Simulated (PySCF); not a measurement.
Estimate the missing entries of this data sheet.

C3H3NO.
Atom-mapped SMILES: `[CH3:1][C:2](=[O:3])[C:4]#[N:5]` (hydrogens: H6, H7, H8 on C1)

| property | level | value |
| --- | --- | --- |
| point group of the GFN2-xTB geometry | GFN2-xTB | ? |
| rotational constants A, B, C of the GFN2-xTB geometry | GFN2-xTB | 10.124, 4.291, 3.071 GHz |
| dipole moment | CAM-B3LYP/def2-SVPD | ? |
| HOMO energy | CAM-B3LYP/def2-SVPD | -10.40 eV |
| LUMO energy | CAM-B3LYP/def2-SVPD | ? |
| lowest singlet excitation | TDDFT CAM-B3LYP/def2-SVPD | 4.06 eV (305 nm, f = 0.000) |
| strongest line among the 8 lowest singlet transitions | TDDFT CAM-B3LYP/def2-SVPD | ? |
| lowest triplet excitation (Tamm–Dancoff) | TDA CAM-B3LYP/def2-SVPD | 3.47 eV |
| static isotropic polarisability | CAM-B3LYP/def2-SVPD | ? |
| electronic spatial extent ⟨r²⟩ about the centre of nuclear charge | CAM-B3LYP/def2-SVPD | 393 bohr² |

Electronic properties: PySCF, gas phase, density fitting.

(1) The static isotropic polarisability?

(2) The strongest line among the 8 lowest singlet transitions?

(3) What is the LUMO energy?

(4) What is the dipole moment?

(5) What is the point group of the GFN2-xTB geometry?

## Answers

(1) 42.2 au.

(2) S3 at 7.00 eV (177 nm, f = 0.091).

(3) -1.48 eV.

(4) 3.40 D.

(5) Cs.

No computed singlet falls in the visible range (750 to 380 nm, 1.65 to 3.26 eV); S1 lies 0.80 eV above its blue end. A dipole of 3.40 D is allowed in Cs, and pure rotational transitions are dipole-allowed. The principal polarisabilities are 30.8, 42.0 and 53.9 au; their mean is the isotropic value. With B = h/(8π²I), that is 505.379 GHz u Å² over I, the principal moments of inertia are 49.9, 117.8 and 164.6 u Å² (most abundant isotopes); the inertial defect Ic − Ia − Ib is -3.1 u Å² (zero for a rigid planar frame, negative otherwise). In atomic units the dipole is 1.34 e·bohr (1 au = 2.5417 D).

Time and hardware: the TDDFT CAM-B3LYP/def2-SVPD run behind this (8 atoms in its input) took 7.6 s of wall time on one thread (processor not recorded).
